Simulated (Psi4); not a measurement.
# CH3AlO (SMILES [CH3][Al]=[O]) at PBE/def2-TZVPD (sweep point 3)

Aim: the vertical singlet–triplet gap of CH3AlO at PBE/def2-TZVPD (sweep point 3), from 2 runs. 

The calculation is run with Psi4 1.11.

4 further runs of the same task are left out: 4 set aside as unsound or not needed.

## 1. Starting point

The species is CH3AlO (6 atoms), meant as a singlet with charge 0. SMILES: `[CH3][Al]=[O]`. The coordinates come from a PBE0-D4/def2-TZVP relaxation.

Bond lengths: C1–Al2 1.935 Å, Al2–O3 1.596 Å, C1–H4 1.092 Å, C1–H5 1.092 Å, C1–H6 1.092 Å. Angles: C1–Al2–O3 180.0°, Al2–C1–H4 110.5°, Al2–C1–H5 110.5°, Al2–C1–H6 110.5°, H4–C1–H5 108.4°, H4–C1–H6 108.4°, H5–C1–H6 108.4°.

## 2. A single-point energy at PBE/def2-TZVPD (sweep point 3)

Contents of ch3alo.inp:

```
memory 1.6 GB

molecule m {
  C     -0.412500     0.498200    -0.315400
  Al     0.696700    -0.841400     0.532500
  O      1.611700    -1.946300     1.232100
  H      0.065200     1.479100    -0.263900
  H     -1.383600     0.560900     0.180800
  H     -0.577400     0.249400    -1.366100
  symmetry c1
}

set {
  basis                def2-TZVPD
  puream               true
  scf_type             pk
  dft_radial_points    35
  dft_spherical_points 110
}

E, wfn = energy('pbe', return_wfn=True)
```

Command:

```bash
$ psi4 -i ch3alo.inp -o ch3alo.out -n 1
```

ch3alo.out (excerpt; [...] marks lines left out):

```text
[...]
  Running in c1 symmetry.
[...]
  Nuclear repulsion =   83.909553177892164
[...]
  Multiplicity = 1
[...]
  Nalpha       = 15
  Nbeta        = 15
[...]
    Number of basis functions: 147
[...]
   @RKS iter   1:  -356.50350234925668    9.65417e-02   9.49651e-03 DIIS/ADIIS
[...]
   @RKS iter  12:  -357.35419900296705   -1.00042e-08   6.19043e-07 DIIS
[...]
    Orbital Energies [Eh]
    ---------------------
    Doubly Occupied:
       1A    -55.363730     2A    -18.681165     3A     -9.908700
       4A     -3.929986     5A     -2.534900     6A     -2.534899
       7A     -2.524264     8A     -0.766499     9A     -0.659656
      10A     -0.397422    11A     -0.397356    12A     -0.343156
      13A     -0.247939    14A     -0.219509    15A     -0.219508
[...]
  @RKS Final Energy:  -357.35419900296705
   => Energetics <=
    Nuclear Repulsion Energy =             83.9095531778921639
    One-Electron Energy =                -661.2103808400547678
    Two-Electron Energy =                 253.4682935229711802
    DFT Exchange-Correlation Energy =     -33.5216648637755767
    Empirical Dispersion Energy =           0.0000000000000000
    VV10 Nonlocal Energy =                  0.0000000000000000
    Total Energy =                       -357.3541990029670501
[...]
 Multipole Moments:
 ------------------------------------------------------------------------------------
     Multipole            Electronic (a.u.)      Nuclear  (a.u.)        Total (a.u.)
 ------------------------------------------------------------------------------------
 L = 1.  Multiply by 2.5417464519 to convert [e a0] to [Debye]
 Dipole X            :          2.3835125           -3.6445458           -1.2610333
 Dipole Y            :         -2.8784633            4.4012802            1.5228169
 Dipole Z            :          1.8219128           -2.7858595           -0.9639468
 Magnitude           :                                                    2.1996294
[...]
```

Run time: 12 s. Hardware: 1 thread of AMD EPYC 7R43 (Zen 3), shared host; peak memory 1.2 GiB.

## 3. The triplet

Contents of input.in:

```
memory 1600 MB

molecule m {
  0 3
  C     -0.412500     0.498200    -0.315400
  Al     0.696700    -0.841400     0.532500
  O      1.611700    -1.946300     1.232100
  H      0.065200     1.479100    -0.263900
  H     -1.383600     0.560900     0.180800
  H     -0.577400     0.249400    -1.366100
  symmetry c1
}

set reference uks
set puream true
set scf_type pk
set dft_radial_points 35
set dft_spherical_points 110
set maxiter 100

result = energy('pbe/def2-TZVPD')
print_variables()
```

Command:

```bash
$ psi4 -i input.in -o input.out -n 1
```

input.out (excerpt; [...] marks lines left out):

```text
[...]
  Running in c1 symmetry.
[...]
  Nuclear repulsion =   83.909553177892164
[...]
  Multiplicity = 3
[...]
  Nalpha       = 16
  Nbeta        = 14
[...]
    Number of basis functions: 147
[...]
   @UKS iter   1:  -356.64002200120518   -3.99780e-02   7.56122e-03 DIIS/ADIIS
[...]
   @UKS iter  12:  -357.21382292609837   -2.78989e-08   5.00863e-07 DIIS
[...]
   @S^2 Observed:                2.002513871E+00
[...]
    Orbital Energies [Eh]
    ---------------------
    Alpha Occupied:
       1A    -55.389078     2A    -18.813655     3A     -9.869403
       4A     -3.950675     5A     -2.556561     6A     -2.554498
       7A     -2.546755     8A     -0.910386     9A     -0.632804
      10A     -0.391692    11A     -0.379348    12A     -0.370101
      13A     -0.369829    14A     -0.325899    15A     -0.305558
      16A     -0.120741
    Alpha Virtual:
      17A     -0.083675    18A     -0.072694    19A      0.000229
      20A      0.015093    21A      0.026807    22A      0.027030
      23A      0.044053    24A      0.044822    25A      0.051957
[...]
  @UKS Final Energy:  -357.21382292609837
   => Energetics <=
    Nuclear Repulsion Energy =             83.9095531778921639
    One-Electron Energy =                -660.1203583619953861
    Two-Electron Energy =                 252.4934392558411673
    DFT Exchange-Correlation Energy =     -33.4964569978362618
    Empirical Dispersion Energy =           0.0000000000000000
    VV10 Nonlocal Energy =                  0.0000000000000000
    Total Energy =                       -357.2138229260983735
[...]
 Multipole Moments:
 ------------------------------------------------------------------------------------
     Multipole            Electronic (a.u.)      Nuclear  (a.u.)        Total (a.u.)
 ------------------------------------------------------------------------------------
 L = 1.  Multiply by 2.5417464519 to convert [e a0] to [Debye]
 Dipole X            :          3.2861459           -3.6445458           -0.3583999
 Dipole Y            :         -3.9675207            4.4012802            0.4337595
 Dipole Z            :          2.5144867           -2.7858595           -0.2713728
 Magnitude           :                                                    0.6246927
[...]
```

It took 13 s on 1 thread of AMD EPYC 7R43 (Zen 3), shared host; peak memory 1.2 GiB.

## 4. What came out

At PBE/def2-TZVPD (sweep point 3):

| quantity | value |
| --- | --- |
| singlet: total energy | -357.35420 Eh |
| singlet: dipole moment | 5.59 D |
| singlet: HOMO energy | -5.97 eV |
| singlet: LUMO energy | -2.43 eV |
| singlet: HOMO–LUMO gap | 3.55 eV |
| triplet: total energy | -357.21382 Eh |
| triplet: dipole moment | 1.59 D |
| triplet: HOMO energy (highest over α and β) | -3.29 eV |
| triplet: ⟨S²⟩ | 2.003 |
| vertical energy of the triplet above the singlet | 3.820 eV |

In words: At this shape the triplet lies 3.82 eV (88 kcal/mol) above the singlet.
